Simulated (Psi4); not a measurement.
**LiF (SMILES [Li][F]): revPBE/cc-pVTZ**

Aim: the vertical singlet–triplet gap of LiF at revPBE/cc-pVTZ, from 2 runs. 

Program for the calculation: Psi4 1.11.

1 further run of the same task is left out (it didn't finish).

### 1 The system as given

The species is LiF (2 atoms), meant as a singlet with charge 0. SMILES: `[Li][F]`. The shape is that of a PBE0-D4/def2-TZVP optimisation.

Bond lengths: Li1–F2 1.560 Å.

### 2 Energy and forces at revPBE/cc-pVTZ

calc.inp reads:

```
memory 2.2 GB

molecule molecule1 {
  0 1
  Li    -0.664430     0.218370    -0.344950
  F      0.664430    -0.218370     0.344950
  symmetry c1
  no_reorient
  no_com
}

set basis cc-pVTZ
set puream true
set e_convergence 1e-09
set d_convergence 1e-08
set scf_type pk
set dft_radial_points 99
set dft_spherical_points 590

E, wfn = gradient("revpbe", return_wfn=True)
oeprop(wfn, "QUADRUPOLE", "WIBERG_LOWDIN_INDICES", "MULLIKEN_CHARGES")
```

Launch:

```
$ psi4 -n 1 calc.inp calc.out
```

calc.out:

```text
[...]
  Running in c1 symmetry.
[...]
  Nuclear repulsion =    9.160769998843989
[...]
  Multiplicity = 1
[...]
  Nalpha       = 6
  Nbeta        = 6
[...]
    Number of basis functions: 60
[...]
   @RKS iter   1:  -107.25004188514158   -2.58894e-01   1.20206e-02 ADIIS/DIIS
[...]
   @RKS iter  10:  -107.42549442262097   -8.52651e-14   7.37225e-10 DIIS
[...]
    Orbital Energies [Eh]
    ---------------------
    Doubly Occupied:
       1A    -24.110380     2A     -1.859494     3A     -0.901823
       4A     -0.231325     5A     -0.221133     6A     -0.221133
[...]
  @RKS Final Energy:  -107.42549442262097
   => Energetics <=
    Nuclear Repulsion Energy =              9.1607699988439890
    One-Electron Energy =                -169.1672971657612550
    Two-Electron Energy =                  64.9549073961620422
    DFT Exchange-Correlation Energy =     -12.3738746518657479
    Empirical Dispersion Energy =           0.0000000000000000
    VV10 Nonlocal Energy =                  0.0000000000000000
    Total Energy =                       -107.4254944226209716
[...]
  -Total Gradient:
     Atom            X                  Y                   Z
    ------   -----------------  -----------------  -----------------
       1        0.009168745524    -0.003013378324     0.004760108316
       2       -0.009177076743     0.003016116443    -0.004764433609
[...]
 Multipole Moments:
 ------------------------------------------------------------------------------------
     Multipole            Electronic (a.u.)      Nuclear  (a.u.)        Total (a.u.)
 ------------------------------------------------------------------------------------
 L = 1.  Multiply by 2.5417464519 to convert [e a0] to [Debye]
 Dipole X            :         -9.5393021            7.5335444           -2.0057577
 Dipole Y            :          3.1351646           -2.4759570            0.6592076
 Dipole Z            :         -4.9524890            3.9111662           -1.0413228
 Magnitude           :                                                    2.3541393
 L = 2.  Multiply by 1.3450342976 to convert [e a0^2] to [Debye ang]
 Quadrupole XX       :        -23.5900108           18.9180970           -4.6719139
 Quadrupole XY       :          5.8626352           -6.2175772           -0.3549420
[...]
  Mulliken Charges: (a.u.)
   Center  Symbol    Alpha    Beta     Spin     Total
       1    LI     1.29553  1.29553  0.00000  0.40894
       2     F     4.70447  4.70447  0.00000 -0.40894
   Total alpha =  6.00000, Total beta =  6.00000, Total charge =  0.00000
  Wiberg Bond Indices using Orthogonal Lowdin Orbitals:
[...]
```

Run time: 16 s. Hardware: 1 thread of Intel Xeon at 2.50GHz (Skylake/Cascade Lake), shared host; peak memory 0.52 GiB.

### 3 The triplet at the same level

calc.dat reads:

```
memory 2200 mb

molecule geom {
  0 3
  Li
  F 1 1.559671
  units angstrom
  symmetry c1
  no_reorient
  no_com
}

set reference uks
set puream true
set e_convergence 1e-09
set d_convergence 1e-08
set scf_type pk
set dft_radial_points 99
set dft_spherical_points 590
set maxiter 100

e_tot = gradient("revpbe/cc-pVTZ")
```

Launch:

```
$ psi4 calc.dat calc.out -n 1
```

calc.out:

```text
[...]
  Running in c1 symmetry.
[...]
  Nuclear repulsion =    9.160768321068995
[...]
  Multiplicity = 3
[...]
  Nalpha       = 7
  Nbeta        = 5
[...]
    Number of basis functions: 60
[...]
   @UKS iter   1:  -107.17618734437238   -1.85040e-01   2.69455e-03 DIIS/ADIIS
[...]
   @UKS iter   9:  -107.18371378428344   -5.58487e-12   3.87786e-09 DIIS
[...]
   @S^2 Observed:                2.001286264E+00
[...]
    Orbital Energies [Eh]
    ---------------------
    Alpha Occupied:
       1A    -24.482778     2A     -1.895170     3A     -1.244460
       4A     -0.604429     5A     -0.528138     6A     -0.514736
       7A     -0.102969
    Alpha Virtual:
       8A     -0.045771     9A     -0.040731    10A     -0.027074
      11A      0.034183    12A      0.036558    13A      0.046235
      14A      0.074904    15A      0.097910    16A      0.098160
      17A      0.108574    18A      0.116093    19A      0.135648
      20A      0.282298    21A      0.286202    22A      0.345896
      23A      0.367402    24A      0.367489    25A      0.383601
[...]
  @UKS Final Energy:  -107.18371378428344
   => Energetics <=
    Nuclear Repulsion Energy =              9.1607683210689945
    One-Electron Energy =                -166.0204257815421443
    Two-Electron Energy =                  61.8665621528424552
    DFT Exchange-Correlation Energy =     -12.1906184766527375
    Empirical Dispersion Energy =           0.0000000000000000
    VV10 Nonlocal Energy =                  0.0000000000000000
    Total Energy =                       -107.1837137842834409
[...]
 Multipole Moments:
 ------------------------------------------------------------------------------------
     Multipole            Electronic (a.u.)      Nuclear  (a.u.)        Total (a.u.)
 ------------------------------------------------------------------------------------
 L = 1.  Multiply by 2.5417464519 to convert [e a0] to [Debye]
 Dipole X            :         -0.0000000            0.0000000           -0.0000000
 Dipole Y            :         -0.0000000            0.0000000           -0.0000000
 Dipole Z            :          0.3344814            0.6966423            1.0311237
 Magnitude           :                                                    1.0311237
[...]
  -Total Gradient:
     Atom            X                  Y                   Z
    ------   -----------------  -----------------  -----------------
       1       -0.000000000000     0.000000000000     0.076821803468
       2       -0.000000000000    -0.000000000000    -0.076827943181
[...]
```

It took 18 s on 1 thread of Intel Xeon at 2.50GHz (Skylake/Cascade Lake), shared host; peak memory 0.52 GiB.

### 4 What came out

Level: revPBE/cc-pVTZ.

| quantity | value |
| --- | --- |
| singlet: total energy | -107.42549 Eh |
| singlet: dipole moment | 5.98 D |
| singlet: HOMO energy | -6.02 eV |
| singlet: LUMO energy | -1.68 eV |
| singlet: HOMO–LUMO gap | 4.33 eV |
| singlet: largest force on an atom | 0.554 eV/Å |
| triplet: total energy | -107.18371 Eh |
| triplet: dipole moment | 2.62 D |
| triplet: HOMO energy (highest over α and β) | -2.80 eV |
| triplet: ⟨S²⟩ | 2.001 |
| triplet: largest force on an atom | 3.951 eV/Å |
| vertical energy of the triplet above the singlet | 6.579 eV |

In words: At this shape the triplet lies 6.58 eV (152 kcal/mol) above the singlet. The largest force (singlet) is 0.55 eV/Å: the shape isn't a stationary point for this species at this level.
